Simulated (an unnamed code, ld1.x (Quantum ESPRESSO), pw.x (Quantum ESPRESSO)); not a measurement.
**radium (Ra): does the PAW potential hold in the solid?**

Ra (Z = 88), PAW, made with ld1.x (Quantum ESPRESSO) 7.5 (PBEsol, scalar-relativistic). Core [Xe] 4f14 5d10, reference 6s2 6p6 6d0 7s1.5 7p0 (charge +0.5). Waves: 6s (bound): rcut 2.35, rcutus 2.75 bohr; 7s (bound): rcut 2.35, rcutus 2.75 bohr; 6p (bound): rcut 2.70, rcutus 2.90 bohr; 7p (bound, empty): rcut 2.70, rcutus 2.90 bohr; 6d (bound, empty): rcut 3.55, rcutus 4.50 bohr; 6d channel at 2.45 Ry: rcut 3.55, rcutus 4.50 bohr. Local part: all-electron potential smoothed inside 2.20 bohr (lloc = -1). Core correction: Bessel-smoothed model core, default radius (core density twice the valence density). Augmentation charge: GAUSS, radius 2.55 bohr.

Crystal test: fcc Ra in pw.x 7.5, no spin, 9³ k-points, Fermi–Dirac smearing 0.01 Ry, cutoffs 40/320 Ry. The lattice is a test structure that the element need not adopt, and mesh and smearing are coarse.

pw.x input:

```
&control
  calculation='scf', prefix='x', pseudo_dir='./', outdir='./tmp', tstress=.true., disk_io='none'
/
&system
  ibrav=0, nat=1, ntyp=1, ecutwfc=40, ecutrho=320, nbnd=12,
  occupations='smearing', smearing='fd', degauss=0.01
/
&electrons
  conv_thr=1e-09, mixing_beta=0.4, electron_maxstep=70
/
ATOMIC_SPECIES
Ra 1.0 Ra.UPF
CELL_PARAMETERS angstrom
  0.00000000 3.24329188 3.24329188
  3.24329188 0.00000000 3.24329188
  3.24329188 3.24329188 0.00000000
ATOMIC_POSITIONS crystal
Ra 0.0000 0.0000 0.0000
K_POINTS automatic
9 9 9 0 0 0
```

```bash
pw.x < Ra.scf.in > Ra.scf.out
```

Question: How does the run end?

Answer: It converges; the pressure is -0.35 GPa against -0.33 GPa from all-electron LAPW.  The log shows:

```
     unit-cell volume          =     460.4524 (a.u.)^3
     number of electrons       =        10.00
     number of Kohn-Sham states=           12
     kinetic-energy cutoff     =      40.0000  Ry
     charge density cutoff     =     320.0000  Ry
     scf convergence threshold =      1.0E-09
     Exchange-correlation= SLA  PW   PSX  PSC
     number of k points=    35  Fermi-Dirac smearing, width (Ry)=  0.0100
     iteration #  1     ecut=    40.00 Ry     beta= 0.40
     total energy              =    -898.35702546 Ry
     estimated scf accuracy    <       0.10680326 Ry
     iteration #  2     ecut=    40.00 Ry     beta= 0.40
     total energy              =    -898.34954664 Ry
     estimated scf accuracy    <       0.02100996 Ry
     iteration #  3     ecut=    40.00 Ry     beta= 0.40
     total energy              =    -898.35734424 Ry
     estimated scf accuracy    <       0.00159464 Ry
     iteration #  4     ecut=    40.00 Ry     beta= 0.40
     total energy              =    -898.35816049 Ry
     estimated scf accuracy    <       0.00181903 Ry
     [... 10 iterations left out ...]
     iteration # 15     ecut=    40.00 Ry     beta= 0.40
     total energy              =    -898.35870793 Ry
     estimated scf accuracy    <       0.00000013 Ry
     iteration # 16     ecut=    40.00 Ry     beta= 0.40
     total energy              =    -898.35870793 Ry
     estimated scf accuracy    <       0.00000002 Ry
     iteration # 17     ecut=    40.00 Ry     beta= 0.40
     total energy              =    -898.35870793 Ry
     estimated scf accuracy    <          8.9E-09 Ry
     iteration # 18     ecut=    40.00 Ry     beta= 0.40
     the Fermi energy is     5.9680 ev
!    total energy              =    -898.35870793 Ry
     estimated scf accuracy    <          3.1E-12 Ry
     smearing contrib. (-TS)   =      -0.00587339 Ry
     convergence has been achieved in  18 iterations
          total   stress  (Ry/bohr**3)                   (kbar)     P=       -3.53
     Message from routine punch:
     Nothing written, as per user request (disk_io='none')
```

Run time: one of the runs behind this needed 2.7 s on one thread of Arm Neoverse V1. The host was shared with other jobs, which can slow a run.
